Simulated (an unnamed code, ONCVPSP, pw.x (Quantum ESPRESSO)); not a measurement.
**Equation-of-state test of one ONCV potential (radium)**

Ra, optimised norm-conserving Vanderbilt (ONCV), made with ONCVPSP 4.0.1.1 (patched build) (PBEsol, scalar-relativistic). Core [Xe] 4f14 5d10, reference 6s2 6p6 7s2. Waves: 6s+7s: rc 2.85 bohr, ncon 4, nbas 9, qcut 5 1/bohr, 2 projectors; 6p: rc 3.05 bohr, ncon 4, nbas 9, qcut 5 1/bohr, 2 projectors, debl 1.2 Ha; d scattering state at 0.23 Ha: rc 2.85 bohr, ncon 3, nbas 7, qcut 3.1 1/bohr, 2 projectors, debl 2 Ha. Local part: polynomial inside 2.65 bohr (lpopt 5, dvloc0 2 Ha). Core correction: none.

In the d channel the program set the typed energies aside and used 0.050, 2.050 Ha.

Atomic tests: cutoffs needed: 7.3 Ha and 8.8 Ha (the cutoffs (Ha) at which the residual kinetic energy of the hardest occupied pseudo-wave falls to 1 and 0.1 mHa per electron); ghost test: no bound ghost flagged; GHOST(+) flags only above 600 eV; largest excitation error: -38 meV (all-electron minus pseudo) for 6s2 6p5 7s2, out of 4 test configurations.

Crystal test: fcc Ra in pw.x 7.5, no spin, 9³ k-points, Fermi–Dirac smearing 0.01 Ry, cutoffs 35/140 Ry. The reference is all-electron LAPW (unnamed code) with the same functional, mesh and smearing; V0 and B0 come from Birch–Murnaghan fits to the pressures at five volumes. Errors are pseudo minus all-electron; Δ is the rms difference of the E(V) curves that follow from these fits, minima aligned, over ±6 % about the mean V0. Mesh and smearing are coarse, so the numbers serve the comparison and aren't converged zero-temperature values; the lattice is a test structure that the element need not adopt.

```json
{"V (Å³/atom)": "64.820", "P all-electron (GPa)": "0.04", "P pseudo (GPa)": "0.16"}
{"V (Å³/atom)": "66.526", "P all-electron (GPa)": "-0.15", "P pseudo (GPa)": "-0.05"}
{"V (Å³/atom)": "68.232", "P all-electron (GPa)": "-0.33", "P pseudo (GPa)": "-0.25"}
{"V (Å³/atom)": "69.938", "P all-electron (GPa)": "-0.50", "P pseudo (GPa)": "-0.42"}
{"V (Å³/atom)": "71.644", "P all-electron (GPa)": "-0.64", "P pseudo (GPa)": "-0.57"}
```

All-electron: a0 = 6.389 Å (V0 = 65.19 Å³/atom), B0 = 7.8 GPa.

Pseudopotential: mean pressure error (GPa): +0.09; a0 (Å): 6.418; a0 error (%): +0.45; B0 error (%): +2.8; Δ (meV/atom): 1.6.

Q: At the middle volume, how do free energy and pressure move when the wave cutoff is lowered (ecutrho kept at four times it)?

A:

| cutoff (Ry) | shift of F (meV/atom) | shift of P (GPa) |
| --- | --- | --- |
| 16 | +55.1 | -0.90 |
| 21 | +1.0 | -0.03 |
| 28 | +0.0 | +0.00 |

Input at the middle volume:

```
&control
  calculation='scf', prefix='x', pseudo_dir='./', outdir='./tmp', tstress=.true., disk_io='none'
/
&system
  ibrav=0, nat=1, ntyp=1, ecutwfc=35, ecutrho=140, nbnd=12,
  occupations='smearing', smearing='fd', degauss=0.01
/
&electrons
  conv_thr=1e-09, mixing_beta=0.4, electron_maxstep=70
/
ATOMIC_SPECIES
Ra 1.0 Ra.UPF
CELL_PARAMETERS angstrom
  0.00000000 3.24329188 3.24329188
  3.24329188 0.00000000 3.24329188
  3.24329188 3.24329188 0.00000000
ATOMIC_POSITIONS crystal
Ra 0.0000 0.0000 0.0000
K_POINTS automatic
9 9 9 0 0 0
```

```bash
pw.x < Ra.scf.in > Ra.scf.out
```

Lines of the output:

```
Message from routine setup:
     using ibrav=0 with symmetry is DISCOURAGED, use correct ibrav instead
     lattice parameter (alat)  =       8.6676  a.u.
     unit-cell volume          =     460.4524 (a.u.)^3
     number of electrons       =        10.00
     number of Kohn-Sham states=           12
     kinetic-energy cutoff     =      35.0000  Ry
     charge density cutoff     =     140.0000  Ry
     scf convergence threshold =      1.0E-09
     Exchange-correlation= PBESOL
     number of k points=    35  Fermi-Dirac smearing, width (Ry)=  0.0100
     iteration #  1     ecut=    35.00 Ry     beta= 0.40
     total energy              =     -48.75604236 Ry
     estimated scf accuracy    <       0.00126603 Ry
     iteration #  2     ecut=    35.00 Ry     beta= 0.40
     total energy              =     -48.75604776 Ry
     estimated scf accuracy    <       0.00024790 Ry
     iteration #  3     ecut=    35.00 Ry     beta= 0.40
     total energy              =     -48.75608974 Ry
     estimated scf accuracy    <       0.00001232 Ry
     iteration #  4     ecut=    35.00 Ry     beta= 0.40
     total energy              =     -48.75609077 Ry
     estimated scf accuracy    <       0.00000015 Ry
     iteration #  5     ecut=    35.00 Ry     beta= 0.40
     total energy              =     -48.75609084 Ry
     estimated scf accuracy    <       0.00000001 Ry
     iteration #  6     ecut=    35.00 Ry     beta= 0.40
     total energy              =     -48.75609084 Ry
     estimated scf accuracy    <          1.8E-09 Ry
     iteration #  7     ecut=    35.00 Ry     beta= 0.40
     the Fermi energy is     6.0515 ev
!    total energy              =     -48.75609084 Ry
     estimated scf accuracy    <          8.1E-12 Ry
     smearing contrib. (-TS)   =      -0.00583728 Ry
     The total energy is F=E-TS. E is the sum of the following terms:
     one-electron contribution =     -12.14946182 Ry
     hartree contribution      =       7.58954414 Ry
     xc contribution           =      -6.78691031 Ry
     ewald contribution        =     -37.40342557 Ry
     convergence has been achieved in   7 iterations
          total   stress  (Ry/bohr**3)                   (kbar)     P=       -2.46
     Message from routine punch:
     Nothing written, as per user request (disk_io='none')
```

The run at the middle volume (35 k-points, 7 iterations) took about 19 s on one core of a shared host (Neoverse-N1, 64 threads, 124 GiB, load 58).
